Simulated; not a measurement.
Compare A (`OCC(O)CF`) with its isomer B (`CCOC(O)F`).

Calculated with an electronic-structure code (gas phase, PBE0-D4/def2-TZVP geometries, no zero-point term in ΔE). CBS: MP2 limit from def2 TZ/QZ plus the TZ coupled-cluster correction, frozen cores. Functionals use def2-TZVPP. B3LYP here is the variant with VWN-RPA as its local correlation; programs differ in this. One conformer a species, not always the lowest.

Question: Which isomer does CCSD(T)/CBS put lower? Give the gap. (Estimate.)

Answer: The calculation gave: B, by 7.9 kcal/mol.

Question: Give E(B) − E(A) in kcal/mol with PBE-D4, CCSD(T)/def2-TZVPP, B2PLYP, B3LYP-D4, MP2/def2-TZVPP, ωB97M-V, B3LYP. (Estimate.)

Answer: Computed: PBE-D4 -10.0, CCSD(T)/def2-TZVPP -9.1, B2PLYP -9.7, B3LYP-D4 -9.8, MP2/def2-TZVPP -8.8, ωB97M-V -9.6, B3LYP -9.9. None reverses the order clearly.

Largest T1 diagnostic: 0.011.

In def2-TZVPP, CCSD(T) changes the Hartree–Fock value by +2.0 kcal/mol (the triples alone add −0.2 kcal/mol) and MP2 changes it by +2.4 kcal/mol.

Wall-clock times of runs on species here (13 atoms): PBE0-D4/def2-TZVPP single point (2 runs), 1.4 to 4.2 s each; PBE0-D4/def2-TZVP relaxation (2 runs), 6 to 25 s each. They ran on one NVIDIA H100 GPU, with 2 threads of AMD EPYC 7R13. The hosts and some GPUs were shared with other jobs. The program was a development build.
